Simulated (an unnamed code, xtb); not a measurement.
C2H6O2+: 5 structures ranked

5 gas-phase structures of C2H6O2+, found in a search over its isomers (lower ones may exist). Each was relaxed with GFN2-xTB; where two conformers were screened, the lower at r2SCAN-D4/def2-SVP is listed:

A. the doublet with the links of `C[C](O)[OH2+]`
B. a doublet given by its coordinates
C. the doublet with the links of `C[OH+][CH]O`
D. a doublet given by its coordinates
E. the doublet with the links of `[CH2]OC[OH2+]`

B (Å):

```xyz
10

C    -1.3338    0.3008   -0.4289
C    -0.0008   -0.4362   -0.4863
O    -1.5225    1.2262   -1.3930
O     0.7307    0.0555   -1.5453
H    -2.1956   -0.4073   -0.4440
H    -1.4848    0.7872    0.5643
H    -0.1750   -1.5276   -0.5796
H     0.5402   -0.3298    0.4750
H     1.6005   -0.3599   -1.6351
H    -0.7527    1.3010   -1.9947
```

Close contacts (Å): C1–C2 1.52, C1–O3 1.35, C2–O4 1.38, C1–H5 1.12, C1–H6 1.12, C2–H7 1.11, C2–H8 1.11, O3–H10 0.98, O4–H9 0.97.

D (Å):

```xyz
10

C    -1.1880   -0.6232    0.2782
C     1.1325    0.5223    0.4597
O    -0.2828    0.0686    1.1716
O     1.0535    1.6120   -0.0847
H    -2.1006   -0.8468    0.8306
H    -1.4191   -0.0220   -0.6023
H    -0.7203   -1.5626   -0.0163
H    -0.7242    0.8862    1.4903
H     1.3667   -0.3861   -0.1574
H     1.8209    0.4133    1.3449
```

Close contacts (Å): C1–O3 1.45, C2–O3 1.65, C2–O4 1.22, C1–H5 1.09, C1–H6 1.09, C1–H7 1.09, C2–H9 1.12, C2–H10 1.13, O3–H8 0.98.

Problem. Which do you expect lowest at r2SCAN-D4/def2-SVP, and how would the others follow?

Solution. Calculated order at r2SCAN-D4/def2-SVP: A (0.000), B (0.237), C (0.616), D (0.731), E (0.913) eV.

Energies above the lowest of each column, in eV; the last columns are at B3LYP-D3(BJ)/def2-SVP geometries and were run for some of them only (a dash: not run or not comparable):

```
structure  GFN2-xTB  HF/STO-3G  r2SCAN-D4/def2-SVP  B3LYP-D3(BJ)/def2-SVP  CCSD(T)/def2-SVP + ΔMP2/def2-TZVPP
        A     0.223      0.000               0.000                  0.000                               0.000
        B     0.000      0.865               0.237                  0.037                               0.167
        C     0.568      0.194               0.616                  0.494                               0.504
        D     1.155      0.134               0.731                  0.662                                   –
        E     1.209      0.626               0.913                      –                                   –
```

CCSD(T)/def2-SVP + ΔMP2/def2-TZVPP puts A lowest of those it was run on; GFN2-xTB picks B. Some further structures that were screened fall inside this span and aren't listed. Flexible structures stand in one conformer each, not always the lowest. Frequencies (B3LYP-D3(BJ)/def2-SVP) were run for A, B, C alone. Open shells are spin-unrestricted. ΔMP2 is the change of the MP2 energy from the smaller to the larger basis.

Over these structures GFN2-xTB departs from r2SCAN-D4/def2-SVP by 0.219 eV on average once a common shift is removed. The r2SCAN-D4/def2-SVP energy: about 2.2 s on a shared host (unnamed code).

Hardware for the timed runs behind this: 2 threads of Arm Neoverse V1. The machines were shared, and the unnamed code was a development build.
